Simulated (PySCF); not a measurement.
# Induced dipoles and field energies

Compound: hydrogen isocyanide, CHN.
Geometry (GFN2-xTB, normal-mode sample at 300 K, Å), atoms numbered from 1 in this order:
```
atom  x, y, z in Å
C1     0.9835   -0.8787    0.0131
N2    -0.0462   -0.3126   -0.0397
H3    -0.9438    0.0729    0.2640
```

Level: wB97X-D/def2-SVPD (PySCF); nuclei fixed, core orbitals frozen in the response. Permanent dipole (-2.695, 1.277, 0.524) D (1 au = 2.5417 D). Static polarisability (au):

```
x   21.46 -3.62  0.00
y   -3.62 16.64 -0.09
z    0.00 -0.09 14.96
```

Only the terms in μ and α are kept: μ(F) = μ + αF and ΔE = −μ·F − ½ F·αF.

Question: Apply 0.005 au along ±x, ±y and ±z in turn. Tabulate induced and total dipoles and both energy terms.

Answer: 
| field along | induced x (D) | induced y (D) | induced z (D) | total size (D) | −μ·F (kJ/mol) | −½F·αF (kJ/mol) |
| --- | --- | --- | --- | --- | --- | --- |
| +x | 0.273 | -0.046 | 0.000 | 2.767 | +13.919 | -0.704 |
| −x | -0.273 | 0.046 | 0.000 | 3.291 | -13.919 | -0.704 |
| +y | -0.046 | 0.211 | -0.001 | 3.163 | -6.595 | -0.546 |
| −y | 0.046 | -0.211 | 0.001 | 2.903 | +6.595 | -0.546 |
| +z | 0.000 | -0.001 | 0.190 | 3.066 | -2.706 | -0.491 |
| −z | 0.000 | 0.001 | -0.190 | 3.001 | +2.706 | -0.491 |

Question: For the field (-0.0010, 0.0000, 0.0025) au, what is the induced dipole, and what angle does it make with the field?

Answer: αF = (-0.055, 0.009, 0.095) D, at 9.2° to the field. The polarisability along this direction, F·αF/F², is 15.86 au, against a mean of 17.69 au.

Question: At what field along the permanent dipole would the induced dipole along it equal the permanent one, in this linear picture?

Answer: The polarisability along the dipole is 23.11 au, so F = 1.1913 au / 23.11 au = 0.0515 au = 2.65 V/Å; higher-order terms are ignored.

Question: What field makes μF equal to kT at 400 K?

Answer: kT = 1.2667 × 10⁻³ Eh, so F = 0.00106 au = 5.47 MV/cm.

Question: Induction energy −ᾱe²/2R⁴ of a unit charge at 11 Å, the molecule taken as a point?

Answer: R = 20.79 bohr, so the energy is −17.7/(2 × 20.79⁴) Eh = -0.124 kJ/mol. The charge–dipole term at its most favourable orientation, −μe/R², is -7.24 kJ/mol.

This is a thermally displaced structure (GFN2-xTB, normal-mode sample at 300 K), isolated molecule.

These values come from a run that also computed excited states. The run took 0.8 s of wall time on an Arm Neoverse V2 with one thread, on a shared host.

The pairwise dispersion term of wB97X-D wasn't added to the energies; at a given geometry it leaves orbitals and properties as they are.
